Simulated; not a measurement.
## Molecular dynamics of CH$_{6}$BCl

Input file:

```yaml
crystal:
  periodic: [false, false, false]
  atoms:
    - { symbol: B, position_ang: [-0.05098, -0.287496, 0.272337] }
    - { symbol: C, position_ang: [-0.025115, 0.056815, 1.921004] }
    - { symbol: H, position_ang: [-0.950836, -0.089722, 2.495352] }
    - { symbol: H, position_ang: [0.847298, -0.245213, 2.519833] }
    - { symbol: H, position_ang: [0.080233, 1.142087, 1.747742] }
    - { symbol: H, position_ang: [1.015145, -0.085252, -0.246987] }
    - { symbol: H, position_ang: [-1.092258, 0.038886, -0.233651] }
    - { symbol: Cl, position_ang: [-0.16986, -2.417408, 0.3455] }
    - { symbol: H, position_ang: [-0.087629, -1.299499, 1.338471] }
basis:
  gaussian: { orbitals: def2-SVP }
hamiltonian:
  xc: pbe0
  dispersion: d4
md:
  timestep: 0.5
  n_steps: 200
  ensemble: nve
  temperature: 100.0
  initial_velocities: maxwell_boltzmann
  seed: 5914
```

Launched with:

```bash
$ dft run input.yaml --threads 1 --pin off --max-ram 2048MiB --backend cpu --events-out ev --progress --plain --runs-dir out
```

It starts at the highest image of a converged band, a first-order saddle point between two minima.

Output, in part (step lines, the closing report, with atoms numbered from 0):

```
md step     0: t =     0.00 fs  T =   100.0 K  F+E_penalty+E_count = -14321.05319664 eV  E_kin = 0.090482 eV  conserved = -14320.96271464 eV  (24 SCF iters)
md step     1: t =     0.50 fs  T =    96.0 K  F+E_penalty+E_count = -14321.04952134 eV  E_kin = 0.086851 eV  conserved = -14320.96267029 eV  (28 SCF iters)
md step     2: t =     1.00 fs  T =    85.2 K  F+E_penalty+E_count = -14321.03956249 eV  E_kin = 0.077050 eV  conserved = -14320.96251218 eV  (23 SCF iters)
md step     3: t =     1.50 fs  T =    70.3 K  F+E_penalty+E_count = -14321.02586002 eV  E_kin = 0.063575 eV  conserved = -14320.96228504 eV  (23 SCF iters)
md step     4: t =     2.00 fs  T =    55.2 K  F+E_penalty+E_count = -14321.01199651 eV  E_kin = 0.049929 eV  conserved = -14320.96206750 eV  (23 SCF iters)
md step     5: t =     2.50 fs  T =    43.6 K  F+E_penalty+E_count = -14321.00137843 eV  E_kin = 0.039439 eV  conserved = -14320.96193941 eV  (23 SCF iters)
md step     6: t =     3.00 fs  T =    37.7 K  F+E_penalty+E_count = -14320.99601571 eV  E_kin = 0.034074 eV  conserved = -14320.96194127 eV  (23 SCF iters)
md step     7: t =     3.50 fs  T =    37.4 K  F+E_penalty+E_count = -14320.99590357 eV  E_kin = 0.033850 eV  conserved = -14320.96205358 eV  (23 SCF iters)
[... lines left out ...]
Total energy: -14321.33226693 eV, -526.2992534619 hartree
Atom 0 at     0.026160     0.724420     0.393345 Å, force    -0.183073    -0.099432     0.148837 eV/Å
Atom 1 at    -0.004817     0.602329     1.920759 Å, force     0.255755     0.399463     0.111580 eV/Å
Atom 2 at    -0.902770     0.127964     2.312762 Å, force    -0.155631    -0.142853     0.340355 eV/Å
Atom 3 at     0.926070     0.193968     2.306785 Å, force     0.218925    -0.461273     0.354839 eV/Å
Atom 4 at     0.030961     1.649963     2.288764 Å, force    -0.229079     0.052720    -0.059019 eV/Å
Atom 5 at     1.067789     0.852770    -0.160234 Å, force     0.439740     0.139758    -0.438732 eV/Å
Atom 6 at    -1.003518     0.718245    -0.202083 Å, force    -0.347105     0.061199    -0.484760 eV/Å
Atom 7 at    -0.205395    -2.913086     0.347079 Å, force    -0.076263     0.926339     0.571901 eV/Å
Atom 8 at    -0.126000    -4.001462    -0.275573 Å, force     0.076731    -0.875922    -0.545000 eV/Å
Dipole moment:     0.023621    -0.264594     0.010195 e Å
```

The steps, from the saved trajectory:

```json
{"time (fs)": "0", "T (K)": "100", "potential energy less start (eV)": "0.000", "conserved less start (meV/atom)": "0.00"}
{"time (fs)": "3", "T (K)": "38", "potential energy less start (eV)": "0.057", "conserved less start (meV/atom)": "0.09"}
{"time (fs)": "6", "T (K)": "49", "potential energy less start (eV)": "0.047", "conserved less start (meV/atom)": "0.04"}
{"time (fs)": "9", "T (K)": "59", "potential energy less start (eV)": "0.038", "conserved less start (meV/atom)": "0.06"}
{"time (fs)": "12", "T (K)": "99", "potential energy less start (eV)": "0.001", "conserved less start (meV/atom)": "0.04"}
{"time (fs)": "15", "T (K)": "121", "potential energy less start (eV)": "-0.019", "conserved less start (meV/atom)": "0.04"}
{"time (fs)": "18", "T (K)": "161", "potential energy less start (eV)": "-0.055", "conserved less start (meV/atom)": "0.06"}
{"time (fs)": "21", "T (K)": "239", "potential energy less start (eV)": "-0.125", "conserved less start (meV/atom)": "0.04"}
{"time (fs)": "24", "T (K)": "317", "potential energy less start (eV)": "-0.196", "conserved less start (meV/atom)": "0.04"}
{"time (fs)": "27", "T (K)": "360", "potential energy less start (eV)": "-0.234", "conserved less start (meV/atom)": "0.05"}
{"time (fs)": "30", "T (K)": "427", "potential energy less start (eV)": "-0.295", "conserved less start (meV/atom)": "0.05"}
{"time (fs)": "33", "T (K)": "521", "potential energy less start (eV)": "-0.381", "conserved less start (meV/atom)": "0.03"}
{"time (fs)": "36", "T (K)": "554", "potential energy less start (eV)": "-0.411", "conserved less start (meV/atom)": "0.02"}
{"time (fs)": "39", "T (K)": "527", "potential energy less start (eV)": "-0.386", "conserved less start (meV/atom)": "0.05"}
{"time (fs)": "42", "T (K)": "534", "potential energy less start (eV)": "-0.393", "conserved less start (meV/atom)": "0.02"}
{"time (fs)": "45", "T (K)": "502", "potential energy less start (eV)": "-0.363", "conserved less start (meV/atom)": "0.06"}
{"time (fs)": "48", "T (K)": "458", "potential energy less start (eV)": "-0.324", "conserved less start (meV/atom)": "0.04"}
{"time (fs)": "51", "T (K)": "429", "potential energy less start (eV)": "-0.297", "conserved less start (meV/atom)": "0.05"}
{"time (fs)": "54", "T (K)": "435", "potential energy less start (eV)": "-0.302", "conserved less start (meV/atom)": "0.04"}
{"time (fs)": "57", "T (K)": "440", "potential energy less start (eV)": "-0.307", "conserved less start (meV/atom)": "0.02"}
{"time (fs)": "60", "T (K)": "383", "potential energy less start (eV)": "-0.256", "conserved less start (meV/atom)": "0.07"}
{"time (fs)": "63", "T (K)": "385", "potential energy less start (eV)": "-0.258", "conserved less start (meV/atom)": "0.03"}
{"time (fs)": "66", "T (K)": "372", "potential energy less start (eV)": "-0.246", "conserved less start (meV/atom)": "0.08"}
{"time (fs)": "69", "T (K)": "427", "potential energy less start (eV)": "-0.296", "conserved less start (meV/atom)": "0.01"}
{"time (fs)": "72", "T (K)": "403", "potential energy less start (eV)": "-0.273", "conserved less start (meV/atom)": "0.06"}
{"time (fs)": "75", "T (K)": "415", "potential energy less start (eV)": "-0.285", "conserved less start (meV/atom)": "0.02"}
{"time (fs)": "78", "T (K)": "407", "potential energy less start (eV)": "-0.278", "conserved less start (meV/atom)": "0.05"}
{"time (fs)": "81", "T (K)": "401", "potential energy less start (eV)": "-0.272", "conserved less start (meV/atom)": "0.05"}
{"time (fs)": "84", "T (K)": "411", "potential energy less start (eV)": "-0.281", "conserved less start (meV/atom)": "0.04"}
{"time (fs)": "87", "T (K)": "408", "potential energy less start (eV)": "-0.278", "conserved less start (meV/atom)": "0.06"}
{"time (fs)": "90", "T (K)": "450", "potential energy less start (eV)": "-0.317", "conserved less start (meV/atom)": "0.01"}
{"time (fs)": "93", "T (K)": "413", "potential energy less start (eV)": "-0.283", "conserved less start (meV/atom)": "0.07"}
{"time (fs)": "96", "T (K)": "418", "potential energy less start (eV)": "-0.288", "conserved less start (meV/atom)": "0.03"}
{"time (fs)": "99", "T (K)": "403", "potential energy less start (eV)": "-0.273", "conserved less start (meV/atom)": "0.06"}
```

All steps were run. The conserved energy stayed within 0.092 meV per atom of its start (net change 0.057 meV per atom), so the integration is sound. The kinetic energy rose, since the run started high on the potential surface and went downhill. It ends in pieces (CH5B + ClH), so much of that is their flight and rotation, not heat. A run of 0.1 ps of so small a system gives no equilibrium averages. The orbitals stay closed-shell, which can raise the energy where a bond breaks towards radicals; this wasn't checked here.

Between its relaxed ends the band would form B1–Cl8, C2–H9 and break B1–C2, Cl8–H9. These pairs go: B1–Cl8 2.13 → 3.65 Å, C2–H9 1.48 → 5.10 Å, B1–C2 1.68 → 1.53 Å, Cl8–H9 1.50 → 1.26 Å. In the last frame they stand as before the step (other bonds may differ from the relaxed reactants and products). It ends as CH5B + ClH. Pairs count as bonded within 1.25 times the sum of covalent radii (0.12 Å more for H–H).

Last frame:

```xyz
9
Properties=species:S:1:pos:R:3
B 0.026 0.724 0.393
C -0.005 0.602 1.921
H -0.903 0.128 2.313
H 0.926 0.194 2.307
H 0.031 1.650 2.289
H 1.068 0.853 -0.160
H -1.004 0.718 -0.202
Cl -0.205 -2.913 0.347
H -0.126 -4.002 -0.276
```

The run took 6.7 min on 1 thread of Arm Neoverse V2 (shared host), peak memory 0.16 GiB.
